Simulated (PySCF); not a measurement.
# Ethenylcyclopropane (C₅H₈): NMR shifts and spin-spin couplings at several levels of theory, part 3 of 4

PySCF 2.14.0. Atoms count from 0.

## 11. Spin-spin couplings: KT2/pcJ-1

Job settings and geometry (Å):

```
{"job": {"kind": "j", "xc": "KT2", "basis": "pcJ-1"}, "charge": 0, "multiplicity": 1}
C      1.696426     0.017183     1.041479
C      1.252017     0.056471    -0.216185
C     -0.100638    -0.328824    -0.683855
C     -1.230746     0.673114    -0.645341
C     -1.252780    -0.525604     0.252803
H      2.706263     0.348797     1.295448
H      1.073434    -0.350065     1.862474
H      1.928024     0.418517    -1.001423
H     -0.092943    -0.968660    -1.574187
H     -1.017822     1.643391    -0.188221
H     -1.918988     0.710479    -1.494074
H     -1.085224    -0.363727     1.320505
H     -1.957111    -1.331129     0.030388
```

Method: KT2/pcJ-1 indirect spin-spin coupling, non-relativistic, gas phase.

The log of the run:

```text
coarse grid: 10392 points
cycle   1  E = -198.7425228061  dE =  3.779e-01  |g| = 4.815e-01  |ddm| = 2.842e+00
cycle   2  E = -198.6767787292  dE =  6.574e-02  |g| = 6.962e-01  |ddm| = 1.056e+00
cycle   3  E = -198.8076299697  dE = -1.309e-01  |g| = 5.997e-02  |ddm| = 6.845e-01
cycle   4  E = -198.8081393944  dE = -5.094e-04  |g| = 3.537e-02  |ddm| = 8.476e-02
cycle   5  E = -198.8084345612  dE = -2.952e-04  |g| = 1.316e-02  |ddm| = 3.764e-02
cycle   6  E = -198.8084787067  dE = -4.415e-05  |g| = 4.368e-03  |ddm| = 1.412e-02
cycle   7  E = -198.8084835221  dE = -4.815e-06  |g| = 5.918e-04  |ddm| = 3.936e-03
final grid: 99016 points
cycle   8  E = -198.8127795207  dE = -5.751e-04  |g| = 1.874e-02  |ddm| = 3.824e-02
cycle   9  E = -198.8127181950  dE =  6.133e-05  |g| = 2.133e-02  |ddm| = 2.804e-02
cycle  10  E = -198.8128294835  dE = -1.113e-04  |g| = 5.381e-03  |ddm| = 2.273e-02
cycle  11  E = -198.8128340780  dE = -4.595e-06  |g| = 3.481e-03  |ddm| = 6.958e-03
cycle  12  E = -198.8128373782  dE = -3.300e-06  |g| = 4.414e-04  |ddm| = 2.894e-03
cycle  13  E = -198.8128374244  dE = -4.626e-08  |g| = 1.282e-04  |ddm| = 4.909e-04
cycle  14  E = -198.8128374285  dE = -4.037e-09  |g| = 2.744e-05  |ddm| = 1.396e-04
cycle  15  E = -198.8128374286  dE = -1.757e-10  |g| = 9.781e-06  |ddm| = 4.228e-05
converged SCF energy = -198.8128374286

Indirect spin-spin couplings (Hz)
  i      j    bonds     total        FC       PSO       DSO        SD
  0 C    1 C    1     59.030    67.455    -8.571     0.147         -
  0 C    2 C    2     -0.280     0.074    -0.318    -0.036         -
  0 C    3 C    3      1.523     1.388     0.183    -0.048         -
  0 C    4 C    3      3.881     4.016    -0.132    -0.004         -
  0 C    5 H    1    166.302   165.199     0.574     0.530         -
  0 C    6 H    1    158.813   157.682     0.538     0.594         -
  0 C    7 H    2      3.345     4.923    -1.067    -0.512         -
  0 C    8 H    3      5.091     5.212     0.328    -0.449         -
  0 C    9 H    4     -0.479    -0.471     0.009    -0.017         -
  0 C   10 H    4      0.813     0.803     0.389    -0.379         -
  0 C   11 H    4     -0.408    -0.358    -0.253     0.203         -
  1 C    2 C    1     39.319    40.701    -1.624     0.242         -
  1 C    3 C    2     -2.566    -2.315    -0.240    -0.011         -
  1 C    4 C    2     -2.034    -1.868    -0.143    -0.022         -
  1 C    5 H    2      2.037     3.697    -1.155    -0.506         -
  1 C    6 H    2     -1.191     0.590    -1.306    -0.474         -
  1 C    7 H    1    156.205   155.110     0.306     0.788         -
  1 C    8 H    2     -0.625    -0.447    -0.008    -0.170         -
  1 C    9 H    3      5.868     5.807    -0.034     0.096         -
  1 C   10 H    3      2.457     2.523     0.315    -0.380         -
  1 C   11 H    3      5.167     5.384    -0.214    -0.003         -
  1 C   12 H    3      3.122     3.203     0.328    -0.409         -
  2 C    3 C    1      2.575     3.034    -0.657     0.198         -
  2 C    4 C    1      5.688     6.378    -0.892     0.202         -
  2 C    5 H    3     15.025    15.149     0.317    -0.442         -
  2 C    6 H    3      8.000     8.102    -0.104     0.002         -
  2 C    7 H    2      7.410     7.632    -0.069    -0.154         -
  2 C    8 H    1    162.162   160.525     0.626     1.011         -
  2 C    9 H    2     -2.276    -2.423     0.406    -0.259         -
  2 C   10 H    2     -1.924    -2.032     0.398    -0.290         -
  2 C   11 H    2     -2.715    -2.873     0.426    -0.269         -
  2 C   12 H    2     -1.402    -1.487     0.368    -0.282         -
  3 C    4 C    1      4.602     5.164    -0.729     0.168         -
  3 C    5 H    4     -2.034    -2.058     0.328    -0.304         -
  3 C    6 H    4     -2.109    -2.064     0.085    -0.129         -
  3 C    7 H    3      0.794     0.846     0.163    -0.214         -
  3 C    8 H    2     -2.611    -2.711     0.379    -0.279         -
  3 C    9 H    1    168.302   166.932     0.578     0.792         -
  3 C   10 H    1    166.686   165.258     0.668     0.760         -
  3 C   11 H    2     -2.071    -2.143     0.408    -0.336         -
  3 C   12 H    2     -2.448    -2.553     0.480    -0.375         -
  4 C    5 H    4      0.553     0.585     0.288    -0.320         -
  4 C    7 H    3      5.777     5.854     0.402    -0.479         -
  4 C    8 H    2     -0.292    -0.352     0.361    -0.301         -
  4 C    9 H    2     -1.693    -1.806     0.453    -0.340         -
  4 C   10 H    2     -2.378    -2.477     0.475    -0.376         -
  4 C   11 H    1    164.529   163.004     0.691     0.834         -
  4 C   12 H    1    167.501   165.987     0.729     0.784         -
  5 H    6 H    2      0.734     0.483     3.648    -3.397         -
  5 H    7 H    3     12.842    13.303     0.136    -0.597         -
  5 H    8 H    4     -2.041    -1.914     1.536    -1.663         -
  5 H    9 H    5      0.550     0.624     0.583    -0.657         -
  5 H   10 H    5      0.614     0.689     1.280    -1.355         -
  5 H   11 H    5     -0.289    -0.222     0.848    -0.915         -
  5 H   12 H    5     -0.290    -0.186     1.318    -1.422         -
  6 H    7 H    3     22.613    23.117     2.703    -3.206         -
  6 H    8 H    4     -2.834    -2.681     1.304    -1.457         -
  6 H    9 H    5      0.353     0.433    -0.028    -0.052         -
  6 H   11 H    5     -0.526    -0.730    -2.545     2.749         -
  6 H   12 H    5     -0.336    -0.273     0.543    -0.606         -
  7 H    8 H    3      4.736     4.815     0.307    -0.387         -
  7 H   10 H    4     -0.314    -0.230     0.994    -1.078         -
  7 H   11 H    4     -1.303    -1.158     1.571    -1.716         -
  7 H   12 H    4      0.592     0.661     1.707    -1.776         -
  8 H    9 H    3      7.294     7.336     2.690    -2.732         -
  8 H   10 H    3     12.009    12.050     0.142    -0.182         -
  8 H   11 H    3      7.895     7.934     2.725    -2.763         -
  8 H   12 H    3      9.721     9.774     0.158    -0.211         -
  9 H   10 H    2     -5.613    -5.760     3.133    -2.986         -
  9 H   11 H    3     12.327    12.386     0.200    -0.258         -
  9 H   12 H    3      8.417     8.466     2.739    -2.789         -
 10 H   11 H    3      7.778     7.833     2.683    -2.738         -
 10 H   12 H    3     11.443    11.508     0.439    -0.504         -
 11 H   12 H    2     -7.219    -7.394     3.051    -2.876         -
```

Wall time 22 s (1 thread of Arm Neoverse V2, shared host); peak memory 0.79 GiB.

Key values: J(C3,H10) 167.1 Hz, J(C3,H9) 166.4 Hz, J(C0,H5) 166.3 Hz (means over like pairs).

## 12. J couplings: PBE0/pcJ-1

Same as in step 11 but for these lines:

```diff
@@ -1,2 +1,2 @@
-{"job": {"kind": "j", "xc": "KT2", "basis": "pcJ-1"}, "charge": 0, "multiplicity": 1}
+{"job": {"kind": "j", "xc": "PBE0", "basis": "pcJ-1"}, "charge": 0, "multiplicity": 1}
 C      1.696426     0.017183     1.041479
```

With the program's defaults for keys left out, this is: PBE0/pcJ-1 indirect spin-spin coupling, non-relativistic, gas phase.

The log of the run:

```text
coarse grid: 10392 points
cycle   1  E = -194.9913939913  dE =  5.256e-01  |g| = 3.525e-01  |ddm| = 2.798e+00
cycle   2  E = -194.9895513636  dE =  1.843e-03  |g| = 3.722e-01  |ddm| = 6.264e-01
cycle   3  E = -195.0253588530  dE = -3.581e-02  |g| = 2.793e-02  |ddm| = 3.322e-01
cycle   4  E = -195.0254639068  dE = -1.051e-04  |g| = 1.581e-02  |ddm| = 3.651e-02
cycle   5  E = -195.0255204338  dE = -5.653e-05  |g| = 3.561e-03  |ddm| = 1.498e-02
cycle   6  E = -195.0255233671  dE = -2.933e-06  |g| = 1.007e-03  |ddm| = 3.673e-03
final grid: 99016 points
cycle   7  E = -195.0570542266  dE = -8.407e-05  |g| = 7.167e-03  |ddm| = 2.440e-02
cycle   8  E = -195.0570509963  dE =  3.230e-06  |g| = 8.174e-03  |ddm| = 1.285e-02
cycle   9  E = -195.0570677781  dE = -1.678e-05  |g| = 4.778e-04  |ddm| = 6.610e-03
cycle  10  E = -195.0570677937  dE = -1.559e-08  |g| = 4.055e-04  |ddm| = 6.941e-04
cycle  11  E = -195.0570678325  dE = -3.880e-08  |g| = 9.162e-05  |ddm| = 3.443e-04
cycle  12  E = -195.0570678344  dE = -1.936e-09  |g| = 2.189e-05  |ddm| = 8.295e-05
cycle  13  E = -195.0570678345  dE = -1.194e-10  |g| = 3.304e-06  |ddm| = 2.120e-05
converged SCF energy = -195.0570678345

Indirect spin-spin couplings (Hz)
  i      j    bonds     total        FC       PSO       DSO        SD
  0 C    1 C    1     75.976    85.458    -9.628     0.146         -
  0 C    2 C    2     -1.175    -0.816    -0.324    -0.036         -
  0 C    3 C    3      3.354     3.226     0.176    -0.048         -
  0 C    4 C    3      4.305     4.443    -0.134    -0.004         -
  0 C    5 H    1    160.149   159.143     0.469     0.538         -
  0 C    6 H    1    154.651   153.631     0.420     0.601         -
  0 C    7 H    2     -0.596     1.103    -1.187    -0.511         -
  0 C    8 H    3      6.131     6.248     0.332    -0.449         -
  0 C    9 H    4     -0.531    -0.525     0.012    -0.017         -
  0 C   10 H    4      0.662     0.658     0.383    -0.379         -
  0 C   11 H    4     -0.218    -0.148    -0.273     0.203         -
  1 C    2 C    1     55.839    57.240    -1.643     0.242         -
  1 C    3 C    2     -3.573    -3.324    -0.238    -0.011         -
  1 C    4 C    2     -1.860    -1.697    -0.140    -0.023         -
  1 C    5 H    2     -1.383     0.410    -1.288    -0.505         -
  1 C    6 H    2     -3.835    -1.939    -1.422    -0.474         -
  1 C    7 H    1    152.359   151.356     0.209     0.793         -
  1 C    8 H    2     -2.777    -2.607    -0.002    -0.169         -
  1 C    9 H    3      5.620     5.552    -0.028     0.096         -
  1 C   10 H    3      2.298     2.359     0.319    -0.380         -
  1 C   11 H    3      4.950     5.180    -0.227    -0.002         -
  1 C   12 H    3      2.884     2.971     0.322    -0.409         -
  2 C    3 C    1     12.784    13.389    -0.802     0.197         -
  2 C    4 C    1     16.215    17.051    -1.038     0.202         -
  2 C    5 H    3     13.185    13.301     0.325    -0.441         -
  2 C    6 H    3      7.723     7.822    -0.101     0.002         -
  2 C    7 H    2      4.926     5.139    -0.060    -0.152         -
  2 C    8 H    1    156.340   154.680     0.641     1.019         -
  2 C    9 H    2     -2.671    -2.800     0.387    -0.258         -
  2 C   10 H    2     -2.238    -2.337     0.387    -0.289         -
  2 C   11 H    2     -3.022    -3.163     0.408    -0.268         -
  2 C   12 H    2     -1.990    -2.069     0.360    -0.281         -
  3 C    4 C    1     14.936    15.641    -0.873     0.168         -
  3 C    5 H    4     -2.072    -2.091     0.322    -0.304         -
  3 C    6 H    4     -2.127    -2.091     0.093    -0.129         -
  3 C    7 H    3      1.220     1.267     0.167    -0.214         -
  3 C    8 H    2     -3.753    -3.843     0.369    -0.279         -
  3 C    9 H    1    161.195   159.796     0.598     0.801         -
  3 C   10 H    1    160.332   158.884     0.678     0.769         -
  3 C   11 H    2     -2.554    -2.618     0.399    -0.336         -
  3 C   12 H    2     -2.835    -2.931     0.470    -0.374         -
  4 C    5 H    4      0.478     0.507     0.291    -0.320         -
  4 C    6 H    4      0.162     0.124    -0.198     0.236         -
  4 C    7 H    3      5.689     5.760     0.408    -0.479         -
  4 C    8 H    2     -1.149    -1.203     0.355    -0.301         -
  4 C    9 H    2     -2.241    -2.341     0.439    -0.339         -
  4 C   10 H    2     -2.695    -2.783     0.464    -0.375         -
  4 C   11 H    1    158.354   156.825     0.688     0.842         -
  4 C   12 H    1    160.169   158.638     0.738     0.793         -
  5 H    6 H    2     -0.036    -0.264     3.612    -3.384         -
  5 H    7 H    3     11.340    11.796     0.137    -0.594         -
  5 H    8 H    4     -1.874    -1.747     1.534    -1.661         -
  5 H    9 H    5      0.378     0.454     0.580    -0.656         -
  5 H   10 H    5      0.386     0.464     1.274    -1.353         -
  5 H   11 H    5     -0.193    -0.123     0.842    -0.913         -
  5 H   12 H    5     -0.211    -0.106     1.316    -1.421         -
  6 H    7 H    3     17.921    18.446     2.677    -3.202         -
  6 H    8 H    4     -2.439    -2.289     1.305    -1.455         -
  6 H    9 H    5      0.243     0.324    -0.030    -0.051         -
  6 H   11 H    5     -0.265    -0.475    -2.538     2.748         -
  6 H   12 H    5     -0.237    -0.173     0.540    -0.604         -
  7 H    8 H    3      4.554     4.629     0.308    -0.383         -
  7 H   10 H    4     -0.240    -0.158     0.994    -1.076         -
  7 H   11 H    4     -0.933    -0.788     1.568    -1.713         -
  7 H   12 H    4      0.425     0.494     1.705    -1.774         -
  8 H    9 H    3      5.715     5.761     2.682    -2.728         -
  8 H   10 H    3      9.803     9.856     0.125    -0.179         -
  8 H   11 H    3      6.178     6.219     2.718    -2.759         -
  8 H   12 H    3      8.218     8.283     0.142    -0.207         -
  9 H   10 H    2     -5.389    -5.524     3.108    -2.973         -
  9 H   11 H    3     10.114    10.187     0.183    -0.255         -
  9 H   12 H    3      6.543     6.595     2.731    -2.784         -
 10 H   11 H    3      6.094     6.151     2.677    -2.734         -
 10 H   12 H    3      9.532     9.611     0.422    -0.501         -
 11 H   12 H    2     -6.705    -6.863     3.023    -2.865         -
```

Run time: 25 s. Hardware: 1 thread of Arm Neoverse V2, shared host; peak memory 0.92 GiB.

This run: J(C3,H10) 160.3 Hz, J(C0,H5) 160.1 Hz, J(C3,H9) 159.8 Hz (means over like pairs).

## 13. Indirect couplings: B97-2/pcJ-1

Same as in step 12 but for these lines:

```diff
@@ -1,2 +1,2 @@
-{"job": {"kind": "j", "xc": "PBE0", "basis": "pcJ-1"}, "charge": 0, "multiplicity": 1}
+{"job": {"kind": "j", "xc": "B97-2", "basis": "pcJ-1"}, "charge": 0, "multiplicity": 1}
 C      1.696426     0.017183     1.041479
```

With the program's defaults for keys left out, this is: B97-2/pcJ-1 indirect spin-spin coupling, non-relativistic, gas phase.

The log of the run:

```text
coarse grid: 10392 points
cycle   1  E = -195.1737851068  dE =  4.942e-01  |g| = 3.574e-01  |ddm| = 2.806e+00
cycle   2  E = -195.1690471289  dE =  4.738e-03  |g| = 3.932e-01  |ddm| = 6.563e-01
cycle   3  E = -195.2093156789  dE = -4.027e-02  |g| = 2.823e-02  |ddm| = 3.536e-01
cycle   4  E = -195.2094138729  dE = -9.819e-05  |g| = 1.686e-02  |ddm| = 3.856e-02
cycle   5  E = -195.2094777234  dE = -6.385e-05  |g| = 4.259e-03  |ddm| = 1.632e-02
cycle   6  E = -195.2094816908  dE = -3.967e-06  |g| = 1.713e-03  |ddm| = 4.620e-03
final grid: 99016 points
cycle   7  E = -195.2331443453  dE = -1.151e-04  |g| = 4.067e-03  |ddm| = 2.451e-02
cycle   8  E = -195.2331390226  dE =  5.323e-06  |g| = 5.658e-03  |ddm| = 6.743e-03
cycle   9  E = -195.2331469463  dE = -7.924e-06  |g| = 9.802e-04  |ddm| = 4.793e-03
cycle  10  E = -195.2331471684  dE = -2.221e-07  |g| = 3.249e-04  |ddm| = 9.725e-04
cycle  11  E = -195.2331471944  dE = -2.603e-08  |g| = 3.377e-05  |ddm| = 3.154e-04
cycle  12  E = -195.2331471947  dE = -2.333e-10  |g| = 1.254e-05  |ddm| = 3.827e-05
converged SCF energy = -195.2331471947

Indirect spin-spin couplings (Hz)
  i      j    bonds     total        FC       PSO       DSO        SD
  0 C    1 C    1     75.151    84.394    -9.389     0.146         -
  0 C    2 C    2     -0.565    -0.220    -0.310    -0.036         -
  0 C    3 C    3      3.592     3.468     0.172    -0.048         -
  0 C    4 C    3      4.266     4.398    -0.128    -0.004         -
  0 C    5 H    1    153.988   152.965     0.486     0.537         -
  0 C    6 H    1    149.025   147.993     0.433     0.599         -
  0 C    7 H    2      0.376     2.051    -1.163    -0.512         -
  0 C    8 H    3      6.075     6.189     0.335    -0.449         -
  0 C    9 H    4     -0.482    -0.477     0.011    -0.017         -
  0 C   10 H    4      0.704     0.700     0.383    -0.379         -
  0 C   12 H    4      0.176     0.289     0.181    -0.294         -
  1 C    2 C    1     54.829    56.217    -1.630     0.242         -
  1 C    3 C    2     -3.289    -3.048    -0.230    -0.011         -
  1 C    4 C    2     -1.467    -1.308    -0.136    -0.023         -
  1 C    5 H    2     -0.465     1.301    -1.261    -0.505         -
  1 C    6 H    2     -2.722    -0.856    -1.393    -0.474         -
  1 C    7 H    1    145.682   144.666     0.223     0.793         -
  1 C    8 H    2     -2.101    -1.931    -0.001    -0.169         -
  1 C    9 H    3      5.426     5.360    -0.030     0.096         -
  1 C   10 H    3      2.193     2.252     0.321    -0.380         -
  1 C   11 H    3      4.681     4.906    -0.222    -0.002         -
  1 C   12 H    3      2.818     2.902     0.325    -0.409         -
  2 C    3 C    1     11.677    12.257    -0.778     0.197         -
  2 C    4 C    1     15.166    15.971    -1.007     0.201         -
  2 C    5 H    3     12.322    12.438     0.325    -0.441         -
  2 C    6 H    3      7.039     7.135    -0.098     0.003         -
  2 C    7 H    2      5.421     5.633    -0.059    -0.153         -
  2 C    8 H    1    148.596   146.950     0.628     1.018         -
  2 C    9 H    2     -1.955    -2.084     0.388    -0.259         -
  2 C   10 H    2     -1.612    -1.711     0.388    -0.289         -
  2 C   11 H    2     -2.335    -2.474     0.408    -0.269         -
  2 C   12 H    2     -1.327    -1.407     0.361    -0.282         -
  3 C    4 C    1     14.225    14.910    -0.853     0.168         -
  3 C    5 H    4     -1.694    -1.712     0.322    -0.304         -
  3 C    6 H    4     -1.774    -1.738     0.093    -0.129         -
  3 C    7 H    3      0.934     0.982     0.167    -0.214         -
  3 C    8 H    2     -2.809    -2.900     0.370    -0.279         -
  3 C    9 H    1    154.351   152.967     0.584     0.800         -
  3 C   10 H    1    153.555   152.123     0.663     0.769         -
  3 C   11 H    2     -1.741    -1.805     0.400    -0.336         -
  3 C   12 H    2     -2.010    -2.105     0.469    -0.374         -
  4 C    5 H    4      0.528     0.556     0.291    -0.320         -
  4 C    6 H    4      0.317     0.279    -0.199     0.236         -
  4 C    7 H    3      5.549     5.618     0.409    -0.479         -
  4 C    8 H    2     -0.436    -0.491     0.356    -0.301         -
  4 C    9 H    2     -1.400    -1.499     0.439    -0.340         -
  4 C   10 H    2     -1.892    -1.980     0.464    -0.376         -
  4 C   11 H    1    151.712   150.203     0.669     0.840         -
  4 C   12 H    1    153.259   151.743     0.723     0.792         -
  5 H    6 H    2      0.840     0.607     3.622    -3.389         -
  5 H    7 H    3     10.117    10.572     0.140    -0.594         -
  5 H    8 H    4     -1.460    -1.335     1.537    -1.662         -
  5 H    9 H    5      0.301     0.376     0.581    -0.656         -
  5 H   10 H    5      0.352     0.430     1.276    -1.354         -
  5 H   11 H    5     -0.154    -0.084     0.843    -0.913         -
  5 H   12 H    5     -0.181    -0.077     1.317    -1.421         -
  6 H    7 H    3     16.030    16.551     2.684    -3.204         -
  6 H    8 H    4     -1.947    -1.798     1.307    -1.456         -
  6 H    9 H    5      0.181     0.261    -0.029    -0.050         -
  6 H   11 H    5     -0.228    -0.437    -2.541     2.751         -
  6 H   12 H    5     -0.190    -0.127     0.541    -0.604         -
  7 H    8 H    3      4.038     4.113     0.309    -0.384         -
  7 H   10 H    4     -0.225    -0.144     0.995    -1.077         -
  7 H   11 H    4     -0.825    -0.681     1.570    -1.714         -
  7 H   12 H    4      0.436     0.504     1.707    -1.775         -
  8 H    9 H    3      5.290     5.335     2.685    -2.730         -
  8 H   10 H    3      9.133     9.185     0.127    -0.179         -
  8 H   11 H    3      5.739     5.779     2.721    -2.762         -
  8 H   12 H    3      7.659     7.722     0.145    -0.208         -
  9 H   10 H    2     -4.206    -4.344     3.117    -2.978         -
  9 H   11 H    3      9.352     9.422     0.185    -0.256         -
  9 H   12 H    3      6.053     6.105     2.734    -2.786         -
 10 H   11 H    3      5.628     5.685     2.680    -2.737         -
 10 H   12 H    3      8.785     8.862     0.424    -0.501         -
 11 H   12 H    2     -5.437    -5.599     3.032    -2.870         -
```

Wall time 24 s (1 thread of Arm Neoverse V2, shared host); peak memory 0.92 GiB.

Key values: J(C0,H5) 154.0 Hz, J(C3,H10) 153.4 Hz, J(C3,H9) 153.0 Hz (means over like pairs).

(Part 3 of 4 ends here.)
